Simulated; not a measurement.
in.yaml

```yaml
crystal:
  periodic: [false, false, false]
  atoms:
    - {symbol: Al, position_ang: [0.000000, 0.000000, 1.730700]}
    - {symbol: O, position_ang: [0.000000, 0.000000, 0.035000]}
    - {symbol: Ga, position_ang: [0.000000, 0.000000, -1.765700]}
basis:
  gaussian: {orbitals: STO-3G}
magnetization: {spin_polarized: false, initial_magnetization: 2}
correlation: {active_space: {ras: {orbitals: [10, 2, 5], electrons: 19, max_holes: 2, max_particles: 2}, fixed_orbitals: true}}
accuracy: high
scf: {lower_state_search: off}
```

```sh
$ dft run in.yaml --threads 1 --pin off --events-out ev --progress --plain --max-ram 2393MiB
```

**Question.** One thing in this input was set wrong on purpose, beside settings that are merely unusual. What is the gravest fault, and what does the program do?

**Answer.** Electron count of the space is wrong. How the run ends: stopped by an error.
```
these checks for a lower state are left out or cut short: stability, starts, cluster_reference, orbital_swaps, neighbouring_geometries, increment
478 factors; integrals over basis functions are off by at most 4.1e-9 eV
mean field evaluation 1: about -60236.4015 eV, gradient 3.2e1 eV
mean field evaluation 2: about -60236.4771 eV, gradient 3.2e1 eV
mean field evaluation 4: about -60241.9247 eV, gradient 5.7e0 eV
mean field evaluation 8: about -60241.9252 eV, gradient 5.7e0 eV
mean field evaluation 16: about -60242.2557 eV, gradient 1.7e-8 eV
mean field -60242.25569207 eV, -2213.8620630162 hartree, gradient 6.9e-9 eV, S^2 2.000000; 0 other end points of the search recorded, 0 dependent functions left out
reference -60242.25569207 eV, -2213.8620630162 hartree; 27, 25 occupied and 5, 7 virtual orbitals, 478 factors
Error: 19 electrons in 17 orbitals form no window around the highest filled level of the reference
```

The run behind this (3 atoms in its input) lasted 0.3 s of wall time on one thread of Arm Neoverse V2. The host was shared, and the program was a development build.
